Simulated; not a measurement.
## Which method gave which barrier?

Saddle point of CH2ClF2 (charge -1), singlet ([CH₂F₂ ([F][CH2][F]) + Cl]⁻ → [CH₂ClF ([F][CH2][Cl]) + F]⁻; bonds formed: C2–Cl4; bonds broken: F1–C2), PBE0-D4/def2-TZVPD structure:

```xyz
6
angstrom
F -0.3899 -1.9606 0.1134
C 0.0074 0.0823 -0.0260
F -0.4842 0.1799 -1.2487
Cl 0.6005 2.0488 0.3410
H 0.9799 -0.3641 0.0547
H -0.7138 0.0138 0.7657
```

Basis: def2-TZVPPD, with def2-QZVPPD for the basis limit; cores frozen in the correlated methods. B3LYP uses VWN-RPA correlation. Extrapolation: Hartree–Fock as exp(−7.88 √X), correlation as X^−2.97. Four methods, as single points on the PBE0-D4 structures, gave these electronic barriers from the start structure: 119.8, 140.4, 158.5, 211.8 kJ/mol.

(1) The methods were, in alphabetical order, B3LYP-D4, CCSD(T), HF, SPW92. Which gave which? (Judge from chemistry; the calculation decides.)

The T1 diagnostic stays at or below 0.018.

Results:

(1) By the calculation: SPW92 119.8; B3LYP-D4 140.4; CCSD(T) 158.5; HF 211.8 kJ/mol. For comparison, CCSD(T) at an estimated basis limit (MP2 extrapolated from triple and quadruple zeta, plus CCSD(T) − MP2 in triple zeta) gives 158.8 kJ/mol.

Labels in which every atom is bracketed show which atoms are joined, not bond orders.

For scale, one of the runs: CCSD(T)/def2-TZVPPD, 202 basis functions, launched by `dft run in.yaml --threads 4 --pin off --events-out ev --progress --plain --max-ram 9574MiB`. Time: 66 s of wall clock on 4 CPU threads of an Arm Neoverse V1; the host was shared. Peak host memory: 2.7 GiB.
